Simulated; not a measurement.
`CO/C=C/F` + NH₃ → `N/C=C\F` + CH₃OH  (substitution at a C–O bond)

Program: an electronic-structure code. Geometries: PBE0-D4/def2-TZVP. ΔE: electronic, gas phase. CBS: MP2 limit from def2 TZ/QZ plus the TZ coupled-cluster correction, frozen cores. This one scheme is used for every species. Double bonds are as drawn, so ΔE can hold a change between cis and trans. Functionals use def2-TZVPP. Each species was taken in one conformer, which may not be the lowest.

Q: Is it downhill or uphill in electronic energy at CCSD(T)/CBS, and by how much? (Best estimate.)

A: The calculation gave: Downhill: ΔE = -3.7 kcal/mol.

Q: What do these levels give: PBE-D4, r2SCAN, HF/def2-TZVPP, MP2/def2-QZVPP, MP2/CBS(def2), CCSD/CBS(def2)? (Estimate.)

A: Computed: PBE-D4 -3.8, r2SCAN -3.6, HF/def2-TZVPP -4.6, MP2/def2-QZVPP -3.8, MP2/CBS(def2) -4.1, CCSD/CBS(def2) -4.2 kcal/mol.

Largest T1 diagnostic among the species: 0.012.

In def2-TZVPP, CCSD(T) changes the Hartree–Fock value by +1.8 kcal/mol (the triples alone add +0.5 kcal/mol) and MP2 changes it by +1.3 kcal/mol.

Wall-clock times of runs on species here (4 to 10 atoms): PBE0-D4/def2-TZVPP single point (4 runs), 0.46 to 2 s each on 2 to 4 threads; CCSD(T)/def2-QZVPP single point (2 runs), 10 to 87 s each on 2 threads. They ran on AMD EPYC 7R13 or Arm Neoverse V2 (where recorded). Some hosts were shared with other jobs. The program was a development build.
